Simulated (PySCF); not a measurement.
Order these species by their calculated properties.

Each SMILES stands for a single optimised conformer of the isolated species (atoms past krypton carry core potentials, spin–orbit coupling is left out); the electronic structure was computed with PySCF and density fitting.

Dipoles, sizes and rotational constants follow the conformer. The torsions of the flexible species, by atom-mapped SMILES:
- `[CH:1]#[C:2][BH:3][PH2:4]`: H–P4–B3–C2 41°, H–P4–B3–C2 144°
- `[CH2:1]=[N:2][OH:3]`: H–O3–N2–C1 180°

The conformers of `FC(F)=[C](F)[Al]1[CH2]CC[CH2]1` aren't listed.

(1) Rank by lowest singlet excitation, highest first (TDDFT CAM-B3LYP/def2-SVPD at PBE0-D3(BJ)/def2-SVP geometries).
A. `CC#[N]->[Au][C]#N`
B. `C[N+]#[C-]->[Au][Cl]`
C. `FC(F)=C(F)F`
D. `FC(F)=[C](F)[Al]1[CH2]CC[CH2]1`
E. `[NH2][In]([NH2])[NH2]`
F. `[CH3][Cd][CH3]`

(2) Rank by static isotropic polarisability, highest first (CAM-B3LYP/def2-SVPD at PBE0-D3(BJ)/def2-SVP geometries).
A. `FC(F)=[C](F)[Al]1[CH2]CC[CH2]1`
B. `[CH3][Cd][CH3]`
C. `[NH2][In]([NH2])[NH2]`
D. `FC(F)=C(F)F`
E. `CC#[N]->[Au][C]#N`

(3) Rank by vertical ionisation energy, lowest first (ΔSCF CAM-B3LYP/def2-SVPD at PBE0-D3(BJ)/def2-SVP geometries).
A. `CC#[N]->[Au][C]#N`
B. `C(F)(=C(F)F)F`
C. `[NH2][In]([NH2])[NH2]`
D. `FC(F)=[C](F)[Al]1[CH2]CC[CH2]1`

(4) Rank by smallest rotational constant, highest first (PBE0-D3(BJ)/def2-SVP).
A. `C=NO` (CH3NO)
B. `CC#[N]->[Au][C]#N` (C3H3AuN2)
C. `C#CBP` (C2H4BP)
D. `[CH3][Cd][CH3]` (C2H6Cd)
E. `FC(F)=C(F)F` (C2F4)

(5) Rank by lowest triplet excitation (Tamm–Dancoff), lowest first (TDA CAM-B3LYP/def2-SVPD at PBE0-D3(BJ)/def2-SVP geometries).
A. `[CH3][Cd][CH3]`
B. `C[N+]#[C-]->[Au][Cl]`
C. `FC(F)=C(F)F`
D. `[NH2][In]([NH2])[NH2]`
E. `C(F)(=[C]([Al]1[CH2]CC[CH2]1)F)F`

(6) Give the two extremes of that set in kJ/mol.

(7) Rank by HOMO–LUMO gap, lowest first (CAM-B3LYP/def2-SVPD at PBE0-D3(BJ)/def2-SVP geometries).
A. `FC(F)=C(F)F`
B. `C[N+]#[C-]->[Au][Cl]`
C. `C1[CH2][Al]([CH2]C1)[C](=C(F)F)F`
D. `[NH2][In]([NH2])[NH2]`
E. `[CH3][Cd][CH3]`

(8) By how much do the two ends of that ranking differ?

Answers

(1) C (6.68 eV), A (5.84 eV), F (5.55 eV), B (5.41 eV), E (4.93 eV), D (4.81 eV).

(2) A (96.6 au), E (78.9 au), C (62.1 au), B (59.4 au), D (29.0 au).

(3) C (9.13 eV), D (9.30 eV), A (10.07 eV), B (10.51 eV).

(4) A (10.278 GHz), D (3.400 GHz), C (2.425 GHz), E (2.051 GHz), B (0.749 GHz).

(5) E (3.83 eV), D (4.28 eV), C (4.59 eV), B (5.13 eV), A (5.28 eV).

(6) `FC(F)=[C](F)[Al]1[CH2]CC[CH2]1`: 369 kJ/mol; `[CH3][Cd][CH3]`: 509 kJ/mol.

(7) D (7.95 eV), C (8.19 eV), B (8.41 eV), E (8.85 eV), A (10.07 eV).

(8) By 2.12 eV, between `FC(F)=C(F)F` and `[NH2][In]([NH2])[NH2]`.

Wall-clock times: PBE0-D3(BJ)/def2-SVP geometry optimisation (5 runs, 6 to 9 atoms), 5.8 to 24 s each; TDDFT CAM-B3LYP/def2-SVPD (6 runs, 6 to 18 atoms), 9 s to 16 min each. They ran on one thread of Arm Neoverse N1 or Arm Neoverse V1 (where recorded). This isn't a like-for-like benchmark. Some hosts were shared with other jobs, which can slow a run.
